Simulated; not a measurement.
Hueckel theory of the pi electrons, for the molecule O=CC=CO (SMILES; centres numbered as the heavy atoms are written), step by step. Computed by a small Python program that keeps every step. Settings: charge = 0. Command: `OMP_NUM_THREADS=1 python calculate.py 23338 23339 out.jsonl` (the two numbers bound the seeds that draw the settings). One thread of a shared host (Intel(R) Xeon(R) Processor @ 2.60GHz), about 0.01 s of CPU time with the checks.

## The Hueckel matrix

Centres:
```
centre,"z_r, pi electrons of the neutral centre",h
1O,1,1.0000
2C,1,0.0000
3C,1,0.0000
4C,1,0.0000
5O,2,2.0000
```

Bonds:
```
i,j,k
1,2,1.0000
2,3,1
3,4,1
4,5,0.8000
```

H_rr = alpha + h_r beta, H_rs = k_rs beta for bonded centres.

Hueckel matrix in units of beta (H = alpha + beta A):
```
,1O,2C,3C,4C,5O
1O,1.0000,1.0000,0.0000,0.0000,0.0000
2C,1.0000,0.0000,1.0000,0.0000,0.0000
3C,0.0000,1.0000,0.0000,1.0000,0.0000
4C,0.0000,0.0000,1.0000,0.0000,0.8000
5O,0.0000,0.0000,0.0000,0.8000,2.0000
```

## Orbitals

pi electrons, sum of z_r less the charge = 6

Diagonalise; E = alpha + x beta with beta < 0, so the largest x are filled first; degenerate levels share their electrons. P = sum n_i c_ri c_si; each orbital has its largest coefficient positive (the first on a tie).

x values: 2.3586  1.8237  0.8477  -0.4617  -1.5683

occupations: 2.0000  2.0000  2.0000  0.0000  0.0000

coefficients:
```
,MO1,MO2,MO3,MO4,MO5
1O,0.1021,0.6878,-0.5540,0.4044,0.2144
2C,0.1388,0.5666,0.0844,-0.5911,-0.5506
3C,0.2251,0.3454,0.6256,-0.1315,0.6491
4C,0.3923,0.0633,0.4459,0.6518,-0.4674
5O,0.8751,-0.2874,-0.3095,-0.2118,0.1048
```

charge and bond-order matrix P:
```
,1O,2C,3C,4C,5O
1O,1.5810,0.7142,-0.1720,-0.3268,0.1264
2C,0.7142,0.6947,0.5595,0.2559,-0.1350
3C,-0.1720,0.5595,1.1226,0.7782,-0.1917
4C,-0.3268,0.2559,0.7782,0.7134,0.3741
5O,0.1264,-0.1350,-0.1917,0.3741,1.8883
```

## Energy, charges, bond orders

E = sum n x; q_r = z_r - P_rr; bond order p = P_rs; free valence = sqrt(3) - sum of p over the bonds of the atom.

pi energy = 6 alpha + this times beta = 10.0599

pi charges: 1O -0.5810, 2C 0.3053, 3C -0.1226, 4C 0.2866, 5O 0.1117

Bond orders and lengths from R = 1.517 - 0.180 p (angstrom, C-C alone):
```
bond,p,R
1-2,0.7142,-
2-3,0.5595,1.4163
3-4,0.7782,1.3769
4-5,0.3741,-
```

free valence of the carbons: 2C 0.4584, 3C 0.3944, 4C 0.5797

gap between the highest filled and the next level = 1.3094 |beta|
